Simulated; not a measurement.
Ligand exchange: BH(CH3)2 + C2H7NO → BH(CH3)(OH) + C3H9N

Gas-phase species: BH(CH3)2, singlet; C2H7NO (ethanolamine) `NCCO`, singlet; BH(CH3)(OH), singlet; C3H9N (propylamine) `CCCN`, singlet. The partners trade CH3 for OH: B–CH3 and C–OH bonds give way to B–OH and C–CH3.

Shapes, held fixed at every level: PBE0-D4/def2-TZVP. Flexible molecules stand in one conformer, not always the lowest. Programs: an electronic-structure code. Electronic energies: no zero-point or thermal term.

(1) Estimate ΔE of this reaction.

Results:

(1) The highest level, CCSD(T)/CBS estimate, gives ΔE = -178.5 kJ/mol; the levels span -180.1 to -172.9. The column of differences is taken from that level and isn't an error. No measured value is set beside it here. The CBS estimate extrapolates MP2 from def2-TZVPP and def2-QZVPP and adds CCSD(T) − MP2 in the triple-zeta set, cores frozen.

| level | kind | ΔE (kJ/mol) | less CCSD(T)/CBS estimate |
| --- | --- | --- | --- |
| HF/def2-TZVPP | Hartree–Fock | -172.9 | +5.6 |
| r2SCAN-D4/def2-TZVPP | meta-GGA | -175.6 | +2.9 |
| B3LYP-D4/def2-TZVPP | global hybrid | -176.0 | +2.5 |
| wB97M-V/def2-TZVPP | range-separated hybrid | -176.0 | +2.5 |
| wB97X-V/def2-TZVPP | range-separated hybrid | -173.2 | +5.3 |
| CCSD(T)/def2-TZVPP | coupled cluster or CI | -180.1 | -1.6 |
| CCSD/def2-TZVPP | coupled cluster or CI | -178.7 | -0.2 |
| CCSD(T)/CBS estimate | coupled cluster or CI | -178.5 | 0.0 |

Cost: 28 timed runs behind this (inputs of 8 to 13 atoms) took 1.6 s to 4.9 min of wall time each (median 9.8 s), on 1 to 4 threads of Arm Neoverse V2 or Intel Xeon Platinum 8375C (Ice Lake), where recorded, plus one NVIDIA H100 GPU for 2 of the runs. Some hosts and some GPUs were shared with other jobs. The program was a development build.
